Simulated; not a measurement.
in.yaml

```yaml
crystal:
  periodic: [false, false, false]
  atoms:
    - {symbol: Ge, position_ang: [0.000000, 0.022987, 0.697852]}
    - {symbol: Al, position_ang: [0.000000, 0.023113, -1.780861]}
    - {symbol: H, position_ang: [0.000000, 1.431113, 1.322786]}
    - {symbol: H, position_ang: [1.232737, -0.716663, 1.258923]}
    - {symbol: H, position_ang: [-1.232737, -0.716663, 1.258923]}
    - {symbol: H, position_ang: [0.000000, 1.380263, -2.604890]}
    - {symbol: H, position_ang: [0.000000, -3.653431, -3.856507]}
basis:
  gaussian: {orbitals: cc-pVDZ}
magnetization: {spin_polarized: true, initial_magnetization: 0}
correlation: {method: mp2, electrons: outside_noble_gas}
accuracy: high
```

```sh
$ dft run in.yaml --threads 1 --pin off --events-out ev --progress --plain --max-ram 2393MiB
```

**Question.** Roughly how long does this take on 1 thread of Arm Neoverse V2, shared host, and how much host memory?

**Answer.** 8 s wall and 0.3 GiB.

```
1536 factors; integrals over basis functions are off by at most 4.4e-9 eV
mean field evaluation 1: about -63125.4444 eV, gradient 1.2e1 eV
mean field evaluation 2: about -63125.4633 eV, gradient 1.2e1 eV
mean field evaluation 4: about -63128.2335 eV, gradient 3.2e0 eV
mean field evaluation 8: about -63128.4305 eV, gradient 3.7e-4 eV
mean field evaluation 16: about -63130.7870 eV, gradient 3.3e0 eV
mean field evaluation 32: about -63131.3544 eV, gradient 2.8e-1 eV
mean field evaluation 64: about -63131.3567 eV, gradient 2.7e-8 eV
mean field evaluation 96: about -63130.1229 eV, gradient 1.5e0 eV
mean field -63131.35665786 eV, -2320.0345652059 hartree, gradient 2.1e-8 eV, S^2 0.995147; 8 other end points of the search recorded, 0 dependent functions left out
19 core orbitals not correlated: weight in the atoms' cores, before any rotation towards them, 0.999 or more for the frozen orbitals, at most 0.000 for the correlated occupied ones
reference -63131.35665786 eV, -2320.0345652059 hartree; 6, 6 occupied and 45, 45 virtual orbitals, 1536 factors
second order -4.05546356 eV of doubles, -0.00000000 eV of singles
Total energy: -63135.41212142 eV, -2320.1836007428 hartree
```
